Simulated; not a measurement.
## Molecular dynamics of BFH3N

Input:

```yaml
crystal:
  periodic: [false, false, false]
  atoms:
    - { symbol: B, position_ang: [-0.070082, -0.015578, -0.034584] }
    - { symbol: H, position_ang: [0.000299, -0.451839, 1.088914] }
    - { symbol: F, position_ang: [1.037401, 0.465983, -0.6154] }
    - { symbol: "N", position_ang: [-1.27444, -0.002833, -0.736901] }
    - { symbol: H, position_ang: [-2.138835, -0.354065, -0.345815] }
    - { symbol: H, position_ang: [-1.356144, 0.358331, -1.681214] }
basis:
  gaussian: { orbitals: def2-SVP }
hamiltonian:
  xc: b3lyp
  dispersion: d4
md:
  timestep: 0.5
  n_steps: 150
  ensemble: nve
  temperature: 500.0
  initial_velocities: maxwell_boltzmann
  seed: 487115
  masses: [{ species: H, mass: 3.016 }]
```

Launched with:

```bash
$ dft run input.yaml --threads 1 --pin off --max-ram 2048MiB --backend cpu --events-out ev --progress --plain --runs-dir out
```

It starts from a relaxed structure.

Output, in part (one step line in 2, the closing report, with atoms numbered from 0):

```
md step     0: t =     0.00 fs  T =   500.0 K  F+E_penalty+E_count = -4931.28775999 eV  E_kin = 0.258520 eV  conserved = -4931.02923999 eV  (22 SCF iters)
md step     2: t =     1.00 fs  T =   483.9 K  F+E_penalty+E_count = -4931.27935599 eV  E_kin = 0.250176 eV  conserved = -4931.02917964 eV  (24 SCF iters)
md step     4: t =     2.00 fs  T =   442.1 K  F+E_penalty+E_count = -4931.25760246 eV  E_kin = 0.228561 eV  conserved = -4931.02904131 eV  (24 SCF iters)
md step     6: t =     3.00 fs  T =   390.8 K  F+E_penalty+E_count = -4931.23094629 eV  E_kin = 0.202037 eV  conserved = -4931.02890952 eV  (24 SCF iters)
md step     8: t =     4.00 fs  T =   345.7 K  F+E_penalty+E_count = -4931.20757291 eV  E_kin = 0.178726 eV  conserved = -4931.02884693 eV  (24 SCF iters)
md step    10: t =     5.00 fs  T =   314.5 K  F+E_penalty+E_count = -4931.19148037 eV  E_kin = 0.162610 eV  conserved = -4931.02887049 eV  (23 SCF iters)
md step    12: t =     6.00 fs  T =   294.7 K  F+E_penalty+E_count = -4931.18133730 eV  E_kin = 0.152383 eV  conserved = -4931.02895470 eV  (22 SCF iters)
md step    14: t =     7.00 fs  T =   276.6 K  F+E_penalty+E_count = -4931.17205581 eV  E_kin = 0.143010 eV  conserved = -4931.02904577 eV  (24 SCF iters)
md step    16: t =     8.00 fs  T =   249.7 K  F+E_penalty+E_count = -4931.15818434 eV  E_kin = 0.129104 eV  conserved = -4931.02908055 eV  (25 SCF iters)
md step    18: t =     9.00 fs  T =   210.4 K  F+E_penalty+E_count = -4931.13780931 eV  E_kin = 0.108792 eV  conserved = -4931.02901778 eV  (23 SCF iters)
md step    20: t =    10.00 fs  T =   166.4 K  F+E_penalty+E_count = -4931.11490247 eV  E_kin = 0.086021 eV  conserved = -4931.02888159 eV  (24 SCF iters)
md step    22: t =    11.00 fs  T =   133.3 K  F+E_penalty+E_count = -4931.09766981 eV  E_kin = 0.068901 eV  conserved = -4931.02876889 eV  (21 SCF iters)
md step    24: t =    12.00 fs  T =   123.8 K  F+E_penalty+E_count = -4931.09276460 eV  E_kin = 0.063990 eV  conserved = -4931.02877456 eV  (22 SCF iters)
md step    26: t =    13.00 fs  T =   137.2 K  F+E_penalty+E_count = -4931.09984440 eV  E_kin = 0.070953 eV  conserved = -4931.02889169 eV  (22 SCF iters)
md step    28: t =    14.00 fs  T =   160.5 K  F+E_penalty+E_count = -4931.11199055 eV  E_kin = 0.082974 eV  conserved = -4931.02901683 eV  (25 SCF iters)
md step    30: t =    15.00 fs  T =   179.1 K  F+E_penalty+E_count = -4931.12166171 eV  E_kin = 0.092604 eV  conserved = -4931.02905737 eV  (24 SCF iters)
md step    32: t =    16.00 fs  T =   188.0 K  F+E_penalty+E_count = -4931.12619527 eV  E_kin = 0.097188 eV  conserved = -4931.02900694 eV  (25 SCF iters)
md step    34: t =    17.00 fs  T =   192.4 K  F+E_penalty+E_count = -4931.12840007 eV  E_kin = 0.099474 eV  conserved = -4931.02892617 eV  (24 SCF iters)
md step    36: t =    18.00 fs  T =   201.5 K  F+E_penalty+E_count = -4931.13307463 eV  E_kin = 0.104194 eV  conserved = -4931.02888067 eV  (22 SCF iters)
md step    38: t =    19.00 fs  T =   220.7 K  F+E_penalty+E_count = -4931.14301066 eV  E_kin = 0.114111 eV  conserved = -4931.02889947 eV  (22 SCF iters)
md step    40: t =    20.00 fs  T =   247.8 K  F+E_penalty+E_count = -4931.15709381 eV  E_kin = 0.128122 eV  conserved = -4931.02897170 eV  (24 SCF iters)
md step    42: t =    21.00 fs  T =   274.3 K  F+E_penalty+E_count = -4931.17087467 eV  E_kin = 0.141811 eV  conserved = -4931.02906390 eV  (25 SCF iters)
md step    44: t =    22.00 fs  T =   289.2 K  F+E_penalty+E_count = -4931.17865607 eV  E_kin = 0.149522 eV  conserved = -4931.02913454 eV  (24 SCF iters)
md step    46: t =    23.00 fs  T =   284.4 K  F+E_penalty+E_count = -4931.17618500 eV  E_kin = 0.147044 eV  conserved = -4931.02914136 eV  (24 SCF iters)
md step    48: t =    24.00 fs  T =   259.6 K  F+E_penalty+E_count = -4931.16326846 eV  E_kin = 0.134206 eV  conserved = -4931.02906200 eV  (24 SCF iters)
md step    50: t =    25.00 fs  T =   224.3 K  F+E_penalty+E_count = -4931.14492352 eV  E_kin = 0.115993 eV  conserved = -4931.02893059 eV  (24 SCF iters)
md step    52: t =    26.00 fs  T =   193.9 K  F+E_penalty+E_count = -4931.12907303 eV  E_kin = 0.100232 eV  conserved = -4931.02884127 eV  (22 SCF iters)
md step    54: t =    27.00 fs  T =   178.2 K  F+E_penalty+E_count = -4931.12098686 eV  E_kin = 0.092118 eV  conserved = -4931.02886918 eV  (22 SCF iters)
md step    56: t =    28.00 fs  T =   174.2 K  F+E_penalty+E_count = -4931.11906701 eV  E_kin = 0.090087 eV  conserved = -4931.02898035 eV  (22 SCF iters)
md step    58: t =    29.00 fs  T =   169.8 K  F+E_penalty+E_count = -4931.11685797 eV  E_kin = 0.087798 eV  conserved = -4931.02905968 eV  (25 SCF iters)
md step    60: t =    30.00 fs  T =   155.9 K  F+E_penalty+E_count = -4931.10963798 eV  E_kin = 0.080605 eV  conserved = -4931.02903323 eV  (25 SCF iters)
md step    62: t =    31.00 fs  T =   135.1 K  F+E_penalty+E_count = -4931.09877872 eV  E_kin = 0.069846 eV  conserved = -4931.02893256 eV  (22 SCF iters)
md step    64: t =    32.00 fs  T =   118.5 K  F+E_penalty+E_count = -4931.09012928 eV  E_kin = 0.061287 eV  conserved = -4931.02884224 eV  (22 SCF iters)
md step    66: t =    33.00 fs  T =   116.7 K  F+E_penalty+E_count = -4931.08913728 eV  E_kin = 0.060321 eV  conserved = -4931.02881640 eV  (22 SCF iters)
md step    68: t =    34.00 fs  T =   132.8 K  F+E_penalty+E_count = -4931.09750199 eV  E_kin = 0.068651 eV  conserved = -4931.02885075 eV  (22 SCF iters)
md step    70: t =    35.00 fs  T =   163.0 K  F+E_penalty+E_count = -4931.11319857 eV  E_kin = 0.084286 eV  conserved = -4931.02891241 eV  (21 SCF iters)
md step    72: t =    36.00 fs  T =   200.0 K  F+E_penalty+E_count = -4931.13239731 eV  E_kin = 0.103426 eV  conserved = -4931.02897126 eV  (24 SCF iters)
md step    74: t =    37.00 fs  T =   236.7 K  F+E_penalty+E_count = -4931.15137536 eV  E_kin = 0.122368 eV  conserved = -4931.02900768 eV  (25 SCF iters)
md step    76: t =    38.00 fs  T =   268.5 K  F+E_penalty+E_count = -4931.16782775 eV  E_kin = 0.138819 eV  conserved = -4931.02900921 eV  (25 SCF iters)
md step    78: t =    39.00 fs  T =   295.2 K  F+E_penalty+E_count = -4931.18159199 eV  E_kin = 0.152612 eV  conserved = -4931.02897975 eV  (25 SCF iters)
md step    80: t =    40.00 fs  T =   319.8 K  F+E_penalty+E_count = -4931.19428797 eV  E_kin = 0.165336 eV  conserved = -4931.02895166 eV  (24 SCF iters)
md step    82: t =    41.00 fs  T =   345.0 K  F+E_penalty+E_count = -4931.20736272 eV  E_kin = 0.178395 eV  conserved = -4931.02896801 eV  (25 SCF iters)
md step    84: t =    42.00 fs  T =   368.7 K  F+E_penalty+E_count = -4931.21967622 eV  E_kin = 0.190641 eV  conserved = -4931.02903484 eV  (24 SCF iters)
md step    86: t =    43.00 fs  T =   383.4 K  F+E_penalty+E_count = -4931.22734860 eV  E_kin = 0.198252 eV  conserved = -4931.02909666 eV  (25 SCF iters)
md step    88: t =    44.00 fs  T =   382.8 K  F+E_penalty+E_count = -4931.22699391 eV  E_kin = 0.197907 eV  conserved = -4931.02908720 eV  (25 SCF iters)
md step    90: t =    45.00 fs  T =   368.3 K  F+E_penalty+E_count = -4931.21942519 eV  E_kin = 0.190420 eV  conserved = -4931.02900496 eV  (25 SCF iters)
md step    92: t =    46.00 fs  T =   349.6 K  F+E_penalty+E_count = -4931.20965834 eV  E_kin = 0.180739 eV  conserved = -4931.02891959 eV  (25 SCF iters)
md step    94: t =    47.00 fs  T =   336.5 K  F+E_penalty+E_count = -4931.20289809 eV  E_kin = 0.174000 eV  conserved = -4931.02889835 eV  (24 SCF iters)
md step    96: t =    48.00 fs  T =   332.1 K  F+E_penalty+E_count = -4931.20062665 eV  E_kin = 0.171684 eV  conserved = -4931.02894256 eV  (23 SCF iters)
md step    98: t =    49.00 fs  T =   331.5 K  F+E_penalty+E_count = -4931.20040033 eV  E_kin = 0.171397 eV  conserved = -4931.02900343 eV  (24 SCF iters)
md step   100: t =    50.00 fs  T =   327.9 K  F+E_penalty+E_count = -4931.19859354 eV  E_kin = 0.169554 eV  conserved = -4931.02903930 eV  (24 SCF iters)
md step   102: t =    51.00 fs  T =   317.1 K  F+E_penalty+E_count = -4931.19296829 eV  E_kin = 0.163930 eV  conserved = -4931.02903873 eV  (23 SCF iters)
md step   104: t =    52.00 fs  T =   298.9 K  F+E_penalty+E_count = -4931.18355462 eV  E_kin = 0.154549 eV  conserved = -4931.02900598 eV  (24 SCF iters)
md step   106: t =    53.00 fs  T =   277.6 K  F+E_penalty+E_count = -4931.17246971 eV  E_kin = 0.143521 eV  conserved = -4931.02894828 eV  (24 SCF iters)
md step   108: t =    54.00 fs  T =   260.1 K  F+E_penalty+E_count = -4931.16334383 eV  E_kin = 0.134458 eV  conserved = -4931.02888534 eV  (24 SCF iters)
md step   110: t =    55.00 fs  T =   253.5 K  F+E_penalty+E_count = -4931.15990904 eV  E_kin = 0.131049 eV  conserved = -4931.02886015 eV  (24 SCF iters)
md step   112: t =    56.00 fs  T =   260.1 K  F+E_penalty+E_count = -4931.16340807 eV  E_kin = 0.134497 eV  conserved = -4931.02891146 eV  (25 SCF iters)
md step   114: t =    57.00 fs  T =   273.6 K  F+E_penalty+E_count = -4931.17048780 eV  E_kin = 0.141466 eV  conserved = -4931.02902134 eV  (25 SCF iters)
md step   116: t =    58.00 fs  T =   281.2 K  F+E_penalty+E_count = -4931.17449177 eV  E_kin = 0.145387 eV  conserved = -4931.02910506 eV  (23 SCF iters)
md step   118: t =    59.00 fs  T =   273.4 K  F+E_penalty+E_count = -4931.17045837 eV  E_kin = 0.141374 eV  conserved = -4931.02908481 eV  (25 SCF iters)
md step   120: t =    60.00 fs  T =   252.6 K  F+E_penalty+E_count = -4931.15956784 eV  E_kin = 0.130593 eV  conserved = -4931.02897478 eV  (24 SCF iters)
md step   122: t =    61.00 fs  T =   230.9 K  F+E_penalty+E_count = -4931.14824755 eV  E_kin = 0.119373 eV  conserved = -4931.02887423 eV  (25 SCF iters)
md step   124: t =    62.00 fs  T =   219.7 K  F+E_penalty+E_count = -4931.14247354 eV  E_kin = 0.113610 eV  conserved = -4931.02886351 eV  (25 SCF iters)
md step   126: t =    63.00 fs  T =   220.7 K  F+E_penalty+E_count = -4931.14305680 eV  E_kin = 0.114127 eV  conserved = -4931.02892989 eV  (24 SCF iters)
md step   128: t =    64.00 fs  T =   226.6 K  F+E_penalty+E_count = -4931.14616832 eV  E_kin = 0.117165 eV  conserved = -4931.02900314 eV  (24 SCF iters)
md step   130: t =    65.00 fs  T =   228.8 K  F+E_penalty+E_count = -4931.14733153 eV  E_kin = 0.118299 eV  conserved = -4931.02903282 eV  (25 SCF iters)
md step   132: t =    66.00 fs  T =   223.5 K  F+E_penalty+E_count = -4931.14457205 eV  E_kin = 0.115559 eV  conserved = -4931.02901323 eV  (25 SCF iters)
md step   134: t =    67.00 fs  T =   212.8 K  F+E_penalty+E_count = -4931.13898252 eV  E_kin = 0.110019 eV  conserved = -4931.02896365 eV  (24 SCF iters)
md step   136: t =    68.00 fs  T =   202.5 K  F+E_penalty+E_count = -4931.13361633 eV  E_kin = 0.104705 eV  conserved = -4931.02891086 eV  (22 SCF iters)
md step   138: t =    69.00 fs  T =   198.9 K  F+E_penalty+E_count = -4931.13171958 eV  E_kin = 0.102832 eV  conserved = -4931.02888792 eV  (22 SCF iters)
md step   140: t =    70.00 fs  T =   204.4 K  F+E_penalty+E_count = -4931.13460822 eV  E_kin = 0.105685 eV  conserved = -4931.02892365 eV  (22 SCF iters)
md step   142: t =    71.00 fs  T =   214.7 K  F+E_penalty+E_count = -4931.14000295 eV  E_kin = 0.110992 eV  conserved = -4931.02901135 eV  (25 SCF iters)
md step   144: t =    72.00 fs  T =   219.6 K  F+E_penalty+E_count = -4931.14261801 eV  E_kin = 0.113528 eV  conserved = -4931.02909024 eV  (25 SCF iters)
md step   146: t =    73.00 fs  T =   210.4 K  F+E_penalty+E_count = -4931.13784961 eV  E_kin = 0.108766 eV  conserved = -4931.02908388 eV  (25 SCF iters)
md step   148: t =    74.00 fs  T =   188.0 K  F+E_penalty+E_count = -4931.12616890 eV  E_kin = 0.097190 eV  conserved = -4931.02897931 eV  (24 SCF iters)
md step   150: t =    75.00 fs  T =   164.2 K  F+E_penalty+E_count = -4931.11373818 eV  E_kin = 0.084879 eV  conserved = -4931.02885957 eV  (23 SCF iters)
Total energy: -4931.11392602 eV, -181.2150943522 hartree
Atom 0 at    -0.076450     0.002933    -0.052288 Å, force     0.029968    -0.434422    -0.329669 eV/Å
Atom 1 at    -0.091565    -0.427681     1.052029 Å, force     0.409476    -0.043788     0.641443 eV/Å
Atom 2 at     1.056663     0.476000    -0.611215 Å, force    -0.631742    -0.128148     0.163028 eV/Å
Atom 3 at    -1.282337    -0.110170    -0.766035 Å, force     1.635050     1.302060    -0.951363 eV/Å
Atom 4 at    -2.118056    -0.162051    -0.240643 Å, force    -1.144881    -0.269990     0.529986 eV/Å
Atom 5 at    -1.346892     0.511213    -1.577106 Å, force    -0.297871    -0.425712    -0.053426 eV/Å
Dipole moment:    -0.477359     0.112986    -0.049712 e Å
```

The run went to its last step. The conserved energy stayed within 0.081 meV per atom of its start (net change 0.063 meV per atom), so the integration is sound. Over the second half the temperature averaged 0.54 of the 500 K drawn at the start: a run that starts near a minimum puts about half its kinetic energy into the potential. A run of 0.075 ps of so small a system gives no equilibrium averages.

The same pairs are bonded in the first frame and the last. Pairs count as bonded within 1.25 times the sum of covalent radii (0.12 Å more for H–H).

Last frame:

```xyz
6
Properties=species:S:1:pos:R:3
B -0.076 0.003 -0.052
H -0.092 -0.428 1.052
F 1.057 0.476 -0.611
N -1.282 -0.110 -0.766
H -2.118 -0.162 -0.241
H -1.347 0.511 -1.577
```

Run time: 2.3 min on 1 thread of Arm Neoverse V2, on a shared host, peak memory 0.099 GiB.
